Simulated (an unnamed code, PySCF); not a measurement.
Breaking the Al1–H2 bond in AlH3 (SMILES [AlH3]) (multiplicity 1 held, fragments rigid). Energies count from the point at 1.580 Å.
Geometry at that point (charge 0, multiplicity 1):
```csv
atom,x (Å),y (Å),z (Å)
Al,0.0000,0.0000,0.0000
H,1.5733,-0.1462,-0.0016
H,-0.9132,-1.2895,0.0010
H,-0.6601,1.4356,0.0006
```

R- and RO- levels are restricted; in cc, def2 and unpolarised 6-31G sets they are followed outwards from rest. Unrestricted levels (U-) break spin symmetry where that is lower. Active spaces are followed from a long bond inwards. Levels need not reach the same state.

Frozen-core correlation. Rows in 6-31G* carry no dispersion term and start afresh at each structure (6-31G* with six Cartesian d functions). MP2/6-31G* freezes PySCF's default core.

Programs: the unnamed code with Gaussian orbitals; PySCF for 6-31G* rows. Values without a source in brackets are computed.

Energies in eV.

```csv
R (Å),R-B3LYP/cc-pV(T+d)Z,R-MP2/6-31G*,U-SCS-MP2/cc-pV(T+d)Z,U-CCSD(T)/cc-pV(T+d)Z,"FIC-MRCISD+Q on CASSCF(2,2)/cc-pV(T+d)Z"
1.264,1.05,1.19,1.07,1.08,1.08
1.422,0.20,0.25,0.20,0.21,0.21
1.580,0.00,0.00,0.00,0.00,0.00
1.738,0.14,0.13,0.15,0.14,0.14
1.896,0.45,0.46,0.49,0.45,0.45
2.133,1.07,1.11,1.14,1.06,1.06
2.370,1.71,1.80,1.97,1.70,1.70
2.765,2.68,2.86,3.15,2.62,2.59
3.160,3.45,3.71,3.57,3.27,3.20
3.634,4.13,4.43,3.73,3.66,3.58
4.266,4.72,4.92,3.79,3.77,3.75
5.056,5.12,4.87,3.80,3.79,3.79
```

Doubts at one or more of the structures used: a restricted determinant that unrestricted orbitals would lower (R-B3LYP/cc-pV(T+d)Z, R-MP2/6-31G*); a spin-contaminated determinant (U-SCS-MP2/cc-pV(T+d)Z, U-CCSD(T)/cc-pV(T+d)Z); T1 above 0.05 (U-CCSD(T)/cc-pV(T+d)Z).
